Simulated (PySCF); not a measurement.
C$_{2}$H$_{7}$N, triplet, at the geometry of the source list (a higher spin typed on purpose: for a closed-shell molecule this is an excited state); CCSD(T)/6-31G* (PySCF).

Here is a job for PySCF.
```python
from pyscf import gto, scf, cc

mol = gto.M(
    atom='''
C     1.04930000    0.47290000   -0.01710000
C    -0.08340000   -0.53590000   -0.15270000
N    -1.36590000    0.14560000   -0.05470000
H     2.01030000   -0.01720000   -0.14770000
H     0.93970000    1.24960000   -0.76830000
H     1.02580000    0.93820000    0.96610000
H     0.04450000   -1.33070000    0.60370000
H    -0.04180000   -1.00560000   -1.13970000
H    -2.12890000   -0.51750000   -0.13890000
H    -1.44980000    0.60060000    0.84920000
''',
    basis='6-31g*',
    spin=2,
    verbose=4,
)

mf = scf.UHF(mol)
mf.kernel()

mycc = cc.CCSD(mf)
mycc.kernel()
et = mycc.ccsd_t()
print('E(CCSD(T)) = %.10f' % (mycc.e_tot + et))
```

Problem. Write the output that PySCF gives for this input, abridged.

Solution. 
```
PySCF version 2.14.0

[INPUT] verbose = 4
[INPUT] num. atoms = 10
[INPUT] num. electrons = 26
[INPUT] charge = 0
[INPUT] spin (= nelec alpha-beta = 2S) = 2
[INPUT] symmetry False subgroup None
[INPUT] Mole.unit = angstrom
[INPUT] Symbol           X                Y                Z      unit          X                Y                Z       unit  Magmom
[INPUT]  1 C      1.049300000000   0.472900000000  -0.017100000000 AA    1.982889622506   0.893651484307  -0.032314316730 Bohr   0.0
[INPUT]  2 C     -0.083400000000  -0.535900000000  -0.152700000000 AA   -0.157603158789  -1.012704230154  -0.288561179221 Bohr   0.0
[INPUT]  3 N     -1.365900000000   0.145600000000  -0.054700000000 AA   -2.581176913543   0.275144123737  -0.103368019014 Bohr   0.0
[INPUT]  4 H      2.010300000000  -0.017200000000  -0.147700000000 AA    3.798916428213  -0.032503289343  -0.279112548598 Bohr   0.0
[INPUT]  5 H      0.939700000000   1.249600000000  -0.768300000000 AA    1.775775639254   2.361401765257  -1.451876581503 Bohr   0.0
[INPUT]  6 H      1.025800000000   0.938200000000   0.966100000000 AA    1.938481058579   1.772941050067   1.825664408942 Bohr   0.0
[INPUT]  7 H      0.044500000000  -1.330700000000   0.603700000000 AA    0.084092812543  -2.514658553959   1.140827661400 Bohr   0.0
[INPUT]  8 H     -0.041800000000  -1.005600000000  -1.139700000000 AA   -0.078990552007  -1.900308590863  -2.153720864167 Bohr   0.0
[INPUT]  9 H     -2.128900000000  -0.517500000000  -0.138900000000 AA   -4.023037946587  -0.977933269462  -0.262482958702 Bohr   0.0
[INPUT] 10 H     -1.449800000000   0.600600000000   0.849200000000 AA   -2.739724935394   1.134969510414   1.604755424981 Bohr   0.0

nuclear repulsion = 83.2504627005001
number of shells = 32
number of NR pGTOs = 109
number of NR cGTOs = 56
basis = 6-31g*
ecp = {}

******** <class 'pyscf.scf.uhf.UHF'> ********
method = UHF
initial guess = minao
damping factor = 0
level_shift factor = 0
DIIS = <class 'pyscf.scf.diis.CDIIS'>
diis_start_cycle = 1
diis_space = 8
diis_damp = 0
SCF conv_tol = 1e-09
SCF conv_tol_grad = None
SCF max_cycles = 50
direct_scf = True
direct_scf_tol = 1e-13
number electrons alpha = 14  beta = 12
Set gradient conv threshold to 3.16228e-05
init E= -134.510409636426

cycle= 1 E= -133.892801261587  delta_E= 0.618  |g|= 0.29  |ddm|= 6.11

cycle= 2 E= -133.961646405531  delta_E= -0.0688  |g|= 0.129  |ddm|= 1.72
cycle= 3 E= -133.979604070105  delta_E= -0.018  |g|= 0.062  |ddm|= 0.711
cycle= 4 E= -133.989470814133  delta_E= -0.00987  |g|= 0.0306  |ddm|= 0.98
cycle= 5 E= -133.992876461148  delta_E= -0.00341  |g|= 0.0158  |ddm|=  0.7
cycle= 6 E= -133.99387561603  delta_E= -0.000999  |g|= 0.00585  |ddm|= 0.52
cycle= 7 E= -133.993986825478  delta_E= -0.000111  |g|= 0.00221  |ddm|= 0.175
cycle= 8 E= -133.994005806254  delta_E= -1.9e-05  |g|= 0.000782  |ddm|= 0.0805
cycle= 9 E= -133.994007823374  delta_E= -2.02e-06  |g|= 0.000292  |ddm|= 0.0259
cycle= 10 E= -133.994008046419  delta_E= -2.23e-07  |g|= 0.000141  |ddm|= 0.00278
cycle= 11 E= -133.994008113799  delta_E= -6.74e-08  |g|= 5.3e-05  |ddm|= 0.00246
cycle= 12 E= -133.994008124187  delta_E= -1.04e-08  |g|= 2.58e-05  |ddm|= 0.00112
cycle= 13 E= -133.994008126907  delta_E= -2.72e-09  |g|= 1.84e-05  |ddm|= 0.000486
cycle= 14 E= -133.994008129363  delta_E= -2.46e-09  |g|= 1.51e-05  |ddm|= 0.000631
cycle= 15 E= -133.994008131668  delta_E= -2.31e-09  |g|= 1.16e-05  |ddm|= 0.000756
cycle= 16 E= -133.99400813396  delta_E= -2.29e-09  |g|= 7.3e-06  |ddm|= 0.00111
cycle= 17 E= -133.994008134937  delta_E= -9.77e-10  |g|= 3.34e-06  |ddm|= 0.000931
Extra cycle  E= -133.994008134966  delta_E= -2.94e-11  |g|= 2.58e-06  |ddm|= 4.43e-05
converged SCF energy = -133.994008134966  <S^2> = 2.0095778  2S+1 = 3.0063784

******** <class 'pyscf.cc.uccsd.UCCSD'> ********
CC2 = 0
CCSD nocc = (np.int64(14), np.int64(12)), nmo = (56, 56)
max_cycle = 50
direct = 0
conv_tol = 1e-07
conv_tol_normt = 1e-06
diis_space = 6
diis_start_cycle = 0
diis_start_energy_diff = 1e+09
Init t2, MP2 energy = -0.40790191269707
Init E_corr(UCCSD) = -0.407901912709412
cycle = 1  E_corr(UCCSD) = -0.436547222477332  dE = -0.0286453098  norm(t1,t2) = 0.0798433
cycle = 2  E_corr(UCCSD) = -0.447443988384471  dE = -0.0108967659  norm(t1,t2) = 0.0284837
cycle = 3  E_corr(UCCSD) = -0.451619422431727  dE = -0.00417543405  norm(t1,t2) = 0.0195795
cycle = 4  E_corr(UCCSD) = -0.453405857189849  dE = -0.00178643476  norm(t1,t2) = 0.0100786
cycle = 5  E_corr(UCCSD) = -0.453175115018403  dE = 0.000230742171  norm(t1,t2) = 0.00659651
cycle = 6  E_corr(UCCSD) = -0.45320892571349  dE = -3.38106951e-05  norm(t1,t2) = 0.00193268
cycle = 7  E_corr(UCCSD) = -0.453259362705322  dE = -5.04369918e-05  norm(t1,t2) = 0.00097401
cycle = 8  E_corr(UCCSD) = -0.453260985897995  dE = -1.62319267e-06  norm(t1,t2) = 0.000508167
cycle = 9  E_corr(UCCSD) = -0.453251576391024  dE = 9.40950697e-06  norm(t1,t2) = 0.000288016
cycle = 10  E_corr(UCCSD) = -0.453248350717488  dE = 3.22567354e-06  norm(t1,t2) = 0.000130341
cycle = 11  E_corr(UCCSD) = -0.453247092841108  dE = 1.25787638e-06  norm(t1,t2) = 6.38636e-05
cycle = 12  E_corr(UCCSD) = -0.453246948478624  dE = 1.44362483e-07  norm(t1,t2) = 3.3949e-05
cycle = 13  E_corr(UCCSD) = -0.453246426311912  dE = 5.22166712e-07  norm(t1,t2) = 1.75069e-05
cycle = 14  E_corr(UCCSD) = -0.45324596761302  dE = 4.58698892e-07  norm(t1,t2) = 6.86222e-06
cycle = 15  E_corr(UCCSD) = -0.453245686236686  dE = 2.81376334e-07  norm(t1,t2) = 3.9721e-06
cycle = 16  E_corr(UCCSD) = -0.453245633498463  dE = 5.2738223e-08  norm(t1,t2) = 2.48951e-06
cycle = 17  E_corr(UCCSD) = -0.453245695104525  dE = -6.16060617e-08  norm(t1,t2) = 1.57529e-06
cycle = 18  E_corr(UCCSD) = -0.453245712499255  dE = -1.73947299e-08  norm(t1,t2) = 7.0222e-07
UCCSD converged
E(UCCSD) = -134.4472538474652  E_corr = -0.4532457124992548
UCCSD(T) correction = -0.0118608022062324
E(CCSD(T)) = -134.4591146497
```
